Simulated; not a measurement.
Debugging a test of scalar relativity of AlH (unnamed code through its Python package).

The script, `x2c_alh.py`:
```python
"""Scalar relativity in AlH."""

from dataclasses import dataclass

import dft as az
import numpy as np


@dataclass
class Settings:
    functional: str = "pbe"


settings = Settings()

GEOMETRY = """
Al    0.00000    0.00000    0.00000
H     0.00000    0.00000    4.51500
"""


def main() -> None:
    mol = az.Crystal.molecule()
    for line in GEOMETRY.strip().splitlines():
        symbol, *xyz = line.split()
        mol = mol.atom(symbol, [float(v) for v in xyz])

    base = mol.calculation().functional(settings.functional).forces()
    # a set contracted for a scalar-relativistic Hamiltonian goes with the relativistic run
    sets = {"none": "cc-pVTZ", "scalar": "cc-pVTZ-DK"}
    found = {kind: base.basis(gaussian=basis).pseudopotentials(relativity=kind).run(threads=1).report for kind, basis in sets.items()}
    for kind, each in found.items():
        dipole = 4.803205 * np.linalg.norm(each["charge_distribution"]["dipole_moment_e_ang"])
        print(f"{kind:7s} E = {each['free_energy_ev']:.4f} eV  dipole {dipole:.3f} D  largest force component {np.abs(each['forces_ev_ang']).max():.4f} eV/A")
    print(f"relativity lowers the total energy by {found['none']['free_energy_ev'] - found['scalar']['free_energy_ev']:.3f} eV")


if __name__ == "__main__":
    main()
```

```console
$ python x2c_alh.py
none    E = -6604.5818 eV  dipole 7.053 D  largest force component 0.4696 eV/A
scalar  E = -6616.5999 eV  dipole 7.072 D  largest force component 0.4698 eV/A
relativity lowers the total energy by 12.018 eV
```

The script ran to its end, but the result can't be trusted. Why?

The fault: one atom is pulled far from the rest. Mended:

```diff
--- before
+++ after
@@ -17,3 +17,3 @@
 Al    0.00000    0.00000    0.00000
-H     0.00000    0.00000    4.51500
+H     0.00000    0.00000    1.51500
 """
```

After the fix:

Output of `python x2c_alh.py`:
```text
none    E = -6607.8204 eV  dipole 0.487 D  largest force component 2.1485 eV/A
scalar  E = -6619.8322 eV  dipole 0.474 D  largest force component 2.1471 eV/A
relativity lowers the total energy by 12.012 eV
```

What to keep in mind:
- Total energies depend on the basis set; only differences at equal settings carry meaning.
- The geometry is a force-field or estimated start, not a minimum of this method. The basis set changes with the Hamiltonian (a set recontracted for scalar relativity), and most of the change in the total lies in the cores.
- It ran for 1.1 s on 1 thread of AMD EPYC 7B13 (Zen 3), on a shared host, peak memory 0.16 GiB.
